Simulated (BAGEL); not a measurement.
# ROHF/6-31G(d) (density fitting with cc-pvqz-jkfit, spherical functions) run of PH2 (SMILES [PH2])

Aim: the vertical doublet–quartet gap of PH2 at ROHF/6-31G* (density fitting with cc-pvqz-jkfit, spherical functions), from 2 runs. 

The calculation is run with BAGEL 1.2.2.

3 further runs of the same task are left out: 1 that didn't finish, 2 set aside as unsound or not needed.

### Step 1. The structure to begin with

PH2 has 3 atoms, charge 0, and is taken as a doublet. SMILES: `[PH2]`. Geometry: relaxed at PBE0-D4/def2-TZVP.

Bond lengths: P1–H2 1.424 Å, P1–H3 1.424 Å. Angles: H2–P1–H3 91.5°.

### Step 2. A single-point energy at ROHF/6-31G(d) (density fitting with cc-pvqz-jkfit, spherical functions)

Input file job.json:

```json
{ "bagel" : [

{
  "title" : "molecule",
  "basis" : "6-31gs.json",
  "df_basis" : "cc-pvqz-jkfit",
  "angstrom" : true,
  "geometry" : [
    { "atom" : "P", "xyz" : [       0.525730,      -0.309370,       0.258210 ] },
    { "atom" : "H", "xyz" : [       0.114640,       1.051490,       0.176750 ] },
    { "atom" : "H", "xyz" : [      -0.640370,      -0.742120,      -0.434970 ] }
  ]
},

{ "title" : "rohf", "nopen" : 1 },

{ "title" : "print", "file" : "orbitals.molden", "orbitals" : true }

]}
```

The basis set 6-31G* is read from a file made from the Basis Set Exchange's data (not shown).

Launch:

```bash
$ BAGEL_NUM_THREADS=1 BAGEL job.json > job.out
```

Log:

```text
* using 1 threads per process

  ===============================================================
  ===============================================================

  *** Geometry ***

  { "atom" : "P", "xyz" : [      0.993486,     -0.584625,      0.487946 ] },
  { "atom" : "H", "xyz" : [      0.216638,      1.987028,      0.334009 ] },
  { "atom" : "H", "xyz" : [     -1.210124,     -1.402404,     -0.821974 ] },

  Number of auxiliary basis functions:      250

  Since a DF basis is specified, we compute 2- and 3-index integrals:
    o Being stored without compression. Storage requirement is 0.001 GB

  Number of basis functions:       22
  Number of electrons      :       17

    * METHOD: MOLECULE                             0.04

  *** Open-shell HF ***

  === Nuclear Repulsion ===
    11.4083856825

      * DIIS with orbital gradients will be used.

  === ROHF iteration (6-31gs.json) ===
      0       -341.82995590          0.02708377           0.01
      1       -341.84258525          0.00651222           0.01
      2       -341.84361772          0.00209285           0.01
      3       -341.84375687          0.00020511           0.01
      4       -341.84375659          0.00004832           0.01
      5       -341.84375662          0.00000681           0.01
      6       -341.84375660          0.00000100           0.01
      7       -341.84375660          0.00000017           0.01
      8       -341.84375660          0.00000004           0.01
      9       -341.84375660          0.00000001           0.01
    * SCF iteration converged.

    * S^2 (ROHF) is 0.7500

    * Permanent dipole moment:
           (    0.253550,    -0.149201,     0.124532) a.u.

    * METHOD: ROHF                                 0.08

    * METHOD: PRINT                                0.00

  ===============================================================
```

Wall time 0.28 s (1 thread of Arm Neoverse V2, shared host).

### Step 3. The quartet

Input file job.json:

```json
{ "bagel": [

{
  "title": "molecule",
  "basis": "6-31gs.json",
  "df_basis": "cc-pvqz-jkfit",
  "angstrom": true,
  "geometry": [
    { "atom": "P", "xyz": [       0.525730,      -0.309370,       0.258210 ] },
    { "atom": "H", "xyz": [       0.114640,       1.051490,       0.176750 ] },
    { "atom": "H", "xyz": [      -0.640370,      -0.742120,      -0.434970 ] }
  ]
},

{ "title": "rohf", "charge": 0, "nopen": 3 },

{ "title": "print", "file": "orbitals.molden", "orbitals": true }

]}
```

The basis set 6-31G* is read from a file made from the Basis Set Exchange's data (not shown).

Launch:

```bash
$ BAGEL_NUM_THREADS=1 BAGEL job.json > job.out
```

Log:

```text
* using 1 threads per process

  ===============================================================
  ===============================================================

  *** Geometry ***

  { "atom" : "P", "xyz" : [      0.993486,     -0.584625,      0.487946 ] },
  { "atom" : "H", "xyz" : [      0.216638,      1.987028,      0.334009 ] },
  { "atom" : "H", "xyz" : [     -1.210124,     -1.402404,     -0.821974 ] },

  Number of auxiliary basis functions:      250

  Since a DF basis is specified, we compute 2- and 3-index integrals:
    o Being stored without compression. Storage requirement is 0.001 GB

  Number of basis functions:       22
  Number of electrons      :       17

    * METHOD: MOLECULE                             0.04

  *** Open-shell HF ***

  === Nuclear Repulsion ===
    11.4083856825

      * DIIS with orbital gradients will be used.

  === ROHF iteration (6-31gs.json) ===
      0       -341.60969779          0.02203162           0.01
      1       -341.62936882          0.00896901           0.01
      2       -341.63224963          0.00466676           0.01
      3       -341.63335728          0.00141799           0.01
      4       -341.63357276          0.00022586           0.00
      5       -341.63364028          0.00005277           0.00
      6       -341.63364333          0.00000735           0.01
      7       -341.63364531          0.00000175           0.00
      8       -341.63364531          0.00000043           0.00
      9       -341.63364533          0.00000011           0.01
     10       -341.63364533          0.00000003           0.00
     11       -341.63364533          0.00000001           0.00
    * SCF iteration converged.

    * S^2 (ROHF) is 3.7500

    * Permanent dipole moment:
           (   -0.053416,     0.031439,    -0.026235) a.u.

    * METHOD: ROHF                                 0.09

    * METHOD: PRINT                                0.00

  ===============================================================
```

Run time: 0.28 s. Hardware: 1 thread of Arm Neoverse V2, shared host.

### Step 4. Results

Level: ROHF/6-31G* (density fitting with cc-pvqz-jkfit, spherical functions).

| quantity | value |
| --- | --- |
| doublet: total energy | -341.84376 Eh |
| doublet: dipole moment | 0.81 D |
| doublet: ⟨S²⟩ | 0.750 |
| quartet: total energy | -341.63365 Eh |
| quartet: dipole moment | 0.17 D |
| quartet: ⟨S²⟩ | 3.750 |
| vertical energy of the quartet above the doublet | 5.717 eV |

In words: At this shape the quartet lies 5.72 eV (132 kcal/mol) above the doublet.
